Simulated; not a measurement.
`C=C=C(C)C` and `C=C=C(C)OC` differ in one atom or group.

PBE0-D4/def2-TZVP geometries, multiplicity 1. Each molecule was computed in one conformer, which needn't be the lowest.

| property | `C=C=C(C)C` |
| --- | --- |
| HOMO energy (PBE0/def2-TZVPP) / eV | -6.87 |
| size of the dipole moment (ωB97M-V/def2-TZVPP) / D | 0.60 |
| HOMO–LUMO gap (B3LYP/def2-TZVPP) / eV | 7.02 |
| LUMO energy (PBE0/def2-TZVPP) / eV | 0.59 |
| HOMO energy (PBE/def2-TZVPP) / eV | -5.74 |
| size of the dipole moment (PBE/def2-TZVPP) / D | 0.64 |

(1) Give the same properties after the change, and the shifts. (Best estimate.)

Results:

(1) Computed: 
| property | `C=C=C(C)OC` | shift |
| --- | --- | --- |
| HOMO energy (PBE0/def2-TZVPP) / eV | -6.49 | 0.38 |
| size of the dipole moment (ωB97M-V/def2-TZVPP) / D | 1.54 | 0.94 |
| HOMO–LUMO gap (B3LYP/def2-TZVPP) / eV | 6.27 | -0.75 |
| LUMO energy (PBE0/def2-TZVPP) / eV | 0.20 | -0.39 |
| HOMO energy (PBE/def2-TZVPP) / eV | -5.29 | 0.45 |
| size of the dipole moment (PBE/def2-TZVPP) / D | 1.49 | 0.85 |

With PBE0 the HOMO rises by 0.38 eV and the LUMO falls by 0.39 eV, so the gap narrows by about 0.77 eV. PBE moves the HOMO by 0.45 eV and ωB97M-V by 0.36 eV. Dipoles are sizes alone; their direction can turn.

B3LYP here is the variant with VWN-RPA as its local correlation; programs differ in this.

Positive LUMOs are unbound, so they and the gaps depend on the basis.

Wall-clock times of runs on species here (13 to 14 atoms): PBE0-D4/def2-TZVPP single point (2 runs), 2.9 to 3.8 s each; B97M-V/def2-TZVPP single point, 9.5 s; wB97M-V/def2-TZVPP single point (2 runs), 10 to 12 s each; PBE0-D4/def2-TZVP relaxation (2 runs), 21 to 54 s each; PBE0-D4/def2-TZVP vibrational analysis, 2.8 min. They ran on 4 threads of Arm Neoverse V1 or Intel Xeon Platinum 8488C. The hosts were shared, so the times are rough. The program was a development build.
